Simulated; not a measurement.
System: 1T (CdI2-type) VSe2. Method: PBEsol (plane waves, PAW).

Rigid layers of the crystal as relaxed at this level are moved apart or together:

```tsv
run	k mesh	layer repeat (Å)	energy against free layers (meV/Å²)	gap on the mesh (eV)
1	12×12×6	5.8	-4.70	0.000
2	12×12×6	5.95	-6.79	0.000
3	12×12×6	6.1	-7.65	0.000
4	12×12×6	6.3	-7.51	0.000
5	12×12×6	6.6	-6.11	0.000
6	12×12×6	7.1	-3.32	0.000
7	12×12×4	8.1	-0.65	0.000
8	12×12×4	10.1	-0.03	0.000
```

The lowest energy of these points lies at a layer repeat of 6.10 Å.

No magnetic moments were set, so the ferromagnetic state that semilocal functionals tend to favour in VSe2 layers was not tried. Spin–orbit coupling is not included.

Note: both the cell and these energies come from a level without a dispersion term, which matters for the spacing of the layers and for how strongly they bind.

The program is an electronic-structure code.
